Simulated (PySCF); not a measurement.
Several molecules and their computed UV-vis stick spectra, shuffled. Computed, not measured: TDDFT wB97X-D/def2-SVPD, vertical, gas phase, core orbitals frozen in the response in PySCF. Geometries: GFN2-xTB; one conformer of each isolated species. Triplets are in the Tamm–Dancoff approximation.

A. `C(O)([C@@H](C)OC)=O`
B. `c1cc1=S`
C. `CC(C)[Si@@H](F)S`
D. `FCSCC[SiH3]`
E. `CC1OCOCO1`

Lowest singlet levels (six at most, fewer where fewer were computed) with oscillator strengths:

1. 6.00 eV (f 0.001); 6.89 eV (f 0.055); 7.13 eV (f 0.024); 7.54 eV (f 0.010); 7.85 eV (f 0.035); 8.03 eV (f 0.003); T1 5.59 eV
2. 3.46 eV (f 0.000); 3.80 eV (f 0.000); 5.15 eV (f 0.012); 5.88 eV (f 0.257); 6.09 eV (f 0.071); 6.65 eV (f 0.004); T1 3.17 eV
3. 8.27 eV (f 0.089); 8.58 eV (f 0.006); 8.64 eV (f 0.001); 8.99 eV (f 0.126); 9.10 eV (f 0.114); 9.15 eV (f 0.022); T1 8.11 eV
4. 5.78 eV (f 0.001); 7.05 eV (f 0.006); 7.58 eV (f 0.045); 7.94 eV (f 0.027); 8.44 eV (f 0.037); 8.63 eV (f 0.029); T1 5.30 eV
5. 6.26 eV (f 0.004); 6.89 eV (f 0.054); 7.03 eV (f 0.009); 7.71 eV (f 0.023); 8.08 eV (f 0.016); 8.12 eV (f 0.014); T1 5.89 eV

**Question.** Match each spectrum to its molecule.

**Answer.** 1 = D, 2 = B, 3 = E, 4 = A, 5 = C.
- A: S1 at 5.78 eV, HOMO→LUMO (52%), HOMO-1→LUMO (31%); Löwdin shares by element: HOMO oxygen 57% or more, carbon 18% or more (atoms not listed hold the other 24%); LUMO carbon 40% or more, oxygen 37% or more (atoms not listed hold the other 23%); HOMO -9.54 and LUMO 1.71 eV.
- B: S1 at 3.46 eV, HOMO→LUMO+1 (99%); Löwdin shares by element: HOMO sulfur 72%, carbon 26%; LUMO carbon 87%, hydrogen 6% or more; HOMO -7.87 and LUMO 0.42 eV; point group C2v, 2 of its 6 listed states under f = 0.0005.
- C: S1 at 6.26 eV, HOMO→LUMO (75%), HOMO→LUMO+3 (11%); Löwdin shares by element: HOMO sulfur 71%, silicon 10%, hydrogen 6% or more, carbon 4% or more; LUMO sulfur 29%, silicon 19%, hydrogen 13% or more, carbon 10% or more (atoms not listed hold the other 29%); HOMO -9.38 and LUMO 1.74 eV.
- D: S1 at 6.00 eV, HOMO→LUMO (68%), HOMO→LUMO+1 (9%), HOMO→LUMO+8 (8%); Löwdin shares by element: HOMO sulfur 69%, carbon 16% or more (atoms not listed hold the other 15%); LUMO sulfur 54%, carbon 16% or more, silicon 8% (atoms not listed hold the other 22%); HOMO -8.91 and LUMO 2.05 eV.
- E: S1 at 8.27 eV, HOMO→LUMO (85%); Löwdin shares by element: HOMO oxygen 59%, carbon 7% or more (atoms not listed hold the other 34%); LUMO carbon 35% or more, hydrogen 11% or more (atoms not listed hold the other 54%); HOMO -10.04 and LUMO 2.41 eV; point group Cs.

Run times: 5 timed runs behind this (TDDFT wB97X-D/def2-SVPD; inputs of 6 to 15 atoms) took 3.4 s to 2.1 min of wall time each (median 52 s), on one thread of various Arm Neoverse and Intel Xeon processors (where recorded). Some hosts were shared with other jobs.
